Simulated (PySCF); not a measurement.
Homolysis of single bonds, series acetyl-X. Isolated molecules, 0 K electronic values unless said otherwise. One relaxed conformer stands for each flexible species; it need not be the lowest. Strings in code marks are SMILES.

A: radical fragment (`[CH2]C`)
B: radical fragment (`O=[C][SiH3]`)
C: whole molecule (`CC(C)=O`)

Question: Put the candidates in order of dipole moment, lowest first, for PBE-D3(BJ)/def2-TZVP (PySCF).

Answer: A (0.34 D), B (1.54 D), C (2.90 D)
